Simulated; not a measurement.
**Structure relaxation of GaB3**

These are results of DFT PBE, scalar-relativistic, plane waves, PAW, not measurements.

GaB3 was placed on the A15 structure type (Pm-3n, No. 223), with Ga in place of Si, B in place of Cr, at a guessed volume.

The final relaxation ran on this input, with the default PAW datasets:

```yaml
crystal:
  lattice:
    - [4.1829983956, 0.0, 0.0]
    - [0.0, 4.1829983956, 0.0]
    - [0.0, 0.0, 4.1829983956]
  atoms:
    - { symbol: Ga, position: [0.0, 0.0, 0.0] }
    - { symbol: Ga, position: [0.5, 0.5, 0.5] }
    - { symbol: B, position: [0.0, 0.5, 0.25] }
    - { symbol: B, position: [0.0, 0.5, 0.75] }
    - { symbol: B, position: [0.25, 0.0, 0.5] }
    - { symbol: B, position: [0.75, 0.0, 0.5] }
    - { symbol: B, position: [0.5, 0.75, 0.0] }
    - { symbol: B, position: [0.5, 0.25, 0.0] }
basis:
  ecutwfc: 420
kpoints:
  mp_grid: { grid: [10, 10, 10] }
hamiltonian:
  xc: pbe
scf:
  occupations: { method: gaussian, width: 0.1 }
output:
  forces: true
  stress: true
  eigenvalues: true
  write_density: true
  write_potential: true
  elf: true
  volumetric_format: npy
relax:
  adjacent_minimum: "off"
  f_tol: 0.01
  max_steps: 80
  cell: { stress_tol: 0.05 }
```

Launched as:

```bash
dft run input.yaml --threads 1 --pin off --max-ram 2560MiB --backend cpu --events-out ev --progress --plain --runs-dir out
```

It took 34 s on 1 thread of Arm Neoverse V1, on a shared host, peak memory 0.4 GiB.

End of the output:

```
SCF converged after 5 iterations
Free energy (F): -8488.032455 eV
Harris-Foulkes:  -8488.032455 eV  (|F-HF|=3.64e-11)
Internal energy: -8488.019150 eV  (E = F + TS)
E sigma→0 (E₀):  -8488.025803 eV
Entropy (-TS):   -0.013305 eV (-1.663 meV/atom)
Fermi energy:    12.069125 eV
--- Per-component energies (eV) ---
  E_band       = 75.335286
  E_kinetic    = 490.443918
  E_local      = -3775.758740  (includes V_loc(G=0)·N_el)
  E_nonlocal   = 931.691499
  E_hartree    = 1804.650728
  E_xc         = -323.649802
  E_vxc        = -336.070041  (∫ρ·V_xc dr)
  E_paw        = -4452.082087  (= ΣΔE_a)
  E_vpaw       = -844.272105  (= ΣTr[D̂ρ^β])
  E_aug_tail   = -0.000330  (compensation charges beyond the density's cutoff)
  E_ewald      = -3163.314337
  E_smearing   = -0.013305  (= −TS)
  E_closure    = 0.000000  (closes the sum)
  Σ components = -8488.032455   (vs F -8488.032455, Δ=0.00e0)
--- Forces (eV/Å), atoms counted from 1 ---
  atom   1  Ga     0.00000000     0.00000000     0.00000000
  atom   2  Ga     0.00000000     0.00000000     0.00000000
  atom   3  B      0.00000000     0.00000000     0.00000000
  atom   4  B      0.00000000     0.00000000     0.00000000
  atom   5  B      0.00000000     0.00000000     0.00000000
  atom   6  B      0.00000000     0.00000000     0.00000000
  atom   7  B      0.00000000     0.00000000     0.00000000
  atom   8  B      0.00000000     0.00000000     0.00000000
  max |Σ_I F_I| component: 2.78e-17 eV/Å
--- Stress (GPa, compression-positive) ---
       -0.002224       0.000000       0.000000
        0.000000      -0.002224       0.000000
        0.000000       0.000000      -0.002224
  P = ⅓ Tr σ = -0.0022 GPa (-0.022 kbar)
--- Relaxed structure (3 steps of the walk, 3 accepted, 1 SCFs on fresh bases) ---
  F+E_penalty+E_count = -8488.03245496 eV   max|allowed force component| = 3.917e-17 eV/Å   (the final SCF, on the basis selected at the relaxed cell)
  cell:  # Å, volume = 72.7733 Å³
    - [4.175008, 0.000000, 0.000000]
    - [0.000000, 4.175008, 0.0]
    - [0.0, 0.0, 4.175008]
  atoms:
    - { symbol: Ga, position: [0.000000, 0.000000, 0.000000] }
    - { symbol: Ga, position: [0.5, 0.5, 0.5] }
    - { symbol: B, position: [0.000000, 0.5, 0.25] }
    - { symbol: B, position: [0.000000, 0.5, 0.750000] }
    - { symbol: B, position: [0.25, 0.000000, 0.5] }
    - { symbol: B, position: [0.750000, 0.000000, 0.5] }
    - { symbol: B, position: [0.5, 0.750000, 0.000000] }
    - { symbol: B, position: [0.5, 0.25, 0.000000] }
```

Total energies depend on the potentials used, so only differences within one code and one set of settings carry meaning.

The result has space group Pm-3n (No. 223). Around Ga lie 12 B at 2.33 Å; B is coordinated by 2 B at 2.09 Å, 4 Ga at 2.33 Å and 8 B at 2.56 Å.

Against the elements it lies at 1.69 eV/atom. The zero of energy is the elements' standard structures at the same level; no fitted shifts are applied.

The k mesh leaves about 4 meV/atom of noise in metals.

A later test with randomly moved atoms lowered the energy by 1260 meV/atom on a coarse mesh, so it isn't stable against such moves and is likely a saddle point held by symmetry.